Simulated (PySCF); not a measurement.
C4H5N, SMILES [nH]1cccc1. Atoms are numbered in the order given.

```xyz
10

C      0.0000     0.7135     0.9858
C      0.0000    -0.7135     0.9858
C      0.0000    -1.1248    -0.3342
N      0.0000     0.0000    -1.1223
C      0.0000     1.1248    -0.3342
H      0.0000     1.3667     1.8561
H      0.0000    -1.3667     1.8561
H      0.0000    -2.1209    -0.7708
H      0.0000     0.0000    -2.1333
H      0.0000     2.1209    -0.7708
```
Charge 0, spin multiplicity 1.

The structure is a stationary point at B3LYP-D3(BJ)/def2-SVP.

These are HF/def2-TZVP in PySCF values and carry that method's errors.

ESP charges are fitted to the potential on shells at 1.4 to 2.0 van der Waals radii. Atomic charges (e):

```json
[
 {"atom": "C1", "Mulliken": "-0.18", "ESP fit": "-0.22", "IAO": "-0.22", "meta-Löwdin": "-0.19", "Löwdin": "-0.20"},
 {"atom": "C2", "Mulliken": "-0.18", "ESP fit": "-0.22", "IAO": "-0.22", "meta-Löwdin": "-0.19", "Löwdin": "-0.20"},
 {"atom": "C3", "Mulliken": "[?]", "ESP fit": "-0.28", "IAO": "-0.08", "meta-Löwdin": "-0.06", "Löwdin": "-0.22"},
 {"atom": "N4", "Mulliken": "-0.32", "ESP fit": "-0.10", "IAO": "-0.28", "meta-Löwdin": "-0.22", "Löwdin": "0.14"},
 {"atom": "C5", "Mulliken": "[?]", "ESP fit": "-0.28", "IAO": "-0.08", "meta-Löwdin": "-0.06", "Löwdin": "-0.22"},
 {"atom": "H6", "Mulliken": "[?]", "ESP fit": "0.19", "IAO": "0.14", "meta-Löwdin": "0.11", "Löwdin": "0.13"},
 {"atom": "H7", "Mulliken": "[?]", "ESP fit": "0.19", "IAO": "0.14", "meta-Löwdin": "0.11", "Löwdin": "0.13"},
 {"atom": "H8", "Mulliken": "0.15", "ESP fit": "0.21", "IAO": "0.15", "meta-Löwdin": "0.12", "Löwdin": "0.13"},
 {"atom": "H9", "Mulliken": "[?]", "ESP fit": "0.30", "IAO": "0.29", "meta-Löwdin": "0.25", "Löwdin": "0.19"},
 {"atom": "H10", "Mulliken": "0.15", "ESP fit": "0.21", "IAO": "0.15", "meta-Löwdin": "0.12", "Löwdin": "0.13"}
]
```

Some entries are withheld; supply them. (The exact figures need the calculation; the answer reports its results.)


- C3, Mulliken: -0.06
- C5, Mulliken: -0.06
- H6, Mulliken: 0.13
- H7, Mulliken: 0.13
- H9, Mulliken: 0.25

Give the Mayer and Wiberg (Löwdin basis) orders of the bonds. (The exact figures need the calculation; the answer reports its results.)


| bond | Mayer | Wiberg |
|---|---|---|
| C1–C2 | 1.32 | 1.44 |
| C2–C3 | 1.68 | 1.75 |
| C3–N4 | 1.16 | 1.48 |
| C1–C5 | 1.68 | 1.75 |
| N4–C5 | 1.16 | 1.48 |
| C1–H6 | 0.97 | 0.86 |
| C2–H7 | 0.97 | 0.86 |
| C3–H8 | 0.96 | 0.88 |
| N4–H9 | 0.92 | 0.88 |
| C5–H10 | 0.96 | 0.88 |
